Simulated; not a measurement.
**One step, several reactants**

Hydrogen shift through a shuttle: in every member these bonds form or tighten: H–O, H–O; these break or loosen: H–O, H–O. Only the spectator groups change.

Gas-phase electronic energies, without zero-point energy, by CCSD(T) at an estimated basis limit (MP2 extrapolated from triple and quadruple zeta, plus CCSD(T) − MP2 in triple zeta); the program, def2-TZVPP and QZVPP, frozen cores, on PBE0-D4/def2-TZVP structures. Extrapolation: Hartree–Fock as exp(−7.88 √X), correlation as X^−2.97. All energies, in kJ/mol, count from the separated reactants, without counterpoise correction; the start and end structures are the complexes reached by relaxing down from the saddle, and deeper ones may exist. Brackets give SMILES, or, where every atom is bracketed, only which atoms are joined. Steps whose reference was doubtful or whose search ended elsewhere are left out.

| reactants | products | start structure | saddle | end structure | saddle by PBE-D4/TZ |
| --- | --- | --- | --- | --- | --- |
| CH₂O₂ ([O][CH][OH]) + H₂O | CH₂O₂ ([O][CH][OH]) + H₂O | -43.0 | 21.6 | -43.0 | -16.5 |
| CH₂O₃ ([O][C]([OH])[OH]) + H₂O | CH₂O₃ ([O][C]([OH])[OH]) + H₂O | -46.4 | 16.4 | -41.6 | -20.9 |
| CH₂O₂ ([O][CH][OH]) + CH₄O ([CH3][OH]) | CH₂O₂ ([O][CH][OH]) + CH₄O ([CH3][OH]) | -46.6 | 9.1 | -46.7 | -23.2 |
| C₂H₄O₂ (CC(=O)O) + H₂O | C₂H₄O₂ (CC(=O)O) + H₂O | -43.1 | ? | -43.1 | -18.1 |

What is the height of the saddle for C₂H₄O₂ (CC(=O)O) + H₂O? (An estimate is asked for; the value comes from the calculation.)

By the calculation: 20.4 kJ/mol relative to the separated reactants, between the members at 16.4 and 21.6; above its start structure the barrier is 20.4 − (-43.1) ≈ 63.5 kJ/mol.

How do the PBE-D4 saddles lie against the coupled-cluster estimate?

All lower, by 32.3 to 38.5 kJ/mol.

T1 diagnostic: at most 0.017.

For scale, one of the runs: CCSD(T)/def2-TZVPP, 239 basis functions, launched by `dft run in.yaml --threads 4 --pin off --events-out ev --progress --plain --max-ram 9574MiB`. Hardware: 4 CPU threads of a Oxide Virtual Turin-like, shared host. Wall time 2.4 min; peak host memory 5 GiB.
